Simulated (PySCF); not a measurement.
## Cost against result

Saddle point of CH3FOS2, closed shell (CH₂OS₂ ([OH][C]([S])[SH]) + HF → CH₂OS₂ ([O][C]([SH])[SH]) + HF; bonds formed: H1–F7, S5–H6; bonds broken: H1–O2, H6–F7), PBE0-D4/def2-TZVP structure:

```
8
angstrom
H -1.1067 -0.7542 0.3630
O -0.2054 -0.2383 0.8794
C 0.4890 0.3159 -0.0164
S 1.9231 1.1798 0.4410
S 0.1104 0.2745 -1.6754
H -1.1241 -0.5659 -1.2861
F -1.8679 -1.1435 -0.4613
H 1.7817 0.9320 1.7556
```

Barriers are electronic and count from the start structure reached by relaxing down the imaginary mode.

Computed with PySCF 2.14 with density fitting (its default auxiliary sets; JK sets also for MP2 and CCSD(T)) (basis: as named in each row); correlated methods freeze the cores. B3LYP uses VWN-RPA correlation. Extrapolation: Hartree–Fock as exp(−7.88 √X), correlation as X^−2.97.

Times are rough, for one single point on 4 threads of a shared host (Intel Xeon).

The estimate by CCSD(T) at an estimated basis limit (MP2 extrapolated from triple and quadruple zeta, plus CCSD(T) − MP2 in triple zeta) is 11.19 kcal/mol.

```csv
method,basis,time (s),barrier (kcal/mol),method less estimate
HF,STO-3G,2,7.37,-3.81
B3LYP-D4,6-31G,8,8.32,-2.87
PBE0-D4,def2-SVP,10,6.69,-4.49
MP2,def2-QZVPP,11,10.12,-1.07
PBE-D4,def2-SVP,12,2.94,-8.24
SPW92,def2-TZVPP,17,0.32,-10.87
PBE0-D4,def2-TZVPP,23,7.82,-3.37
BHLYP-D4,def2-TZVPP,24,12.36,1.18
B3LYP-D4,def2-TZVPP,26,8.67,-2.52
PBE-D4,def2-TZVPP,28,4.56,-6.63
r2SCAN-D4,def2-TZVPP,46,5.76,-5.42
CCSD(T),def2-SVP,150,10.74,-0.45
wB97M-V,def2-TZVPP,440,10.23,-0.96
CCSD(T),def2-TZVPP,1100,10.75,-0.44
```

All methods are single points on the PBE0-D4 structures.

T1 diagnostic: at most 0.017.

Labels in which every atom is bracketed show which atoms are joined, not bond orders.
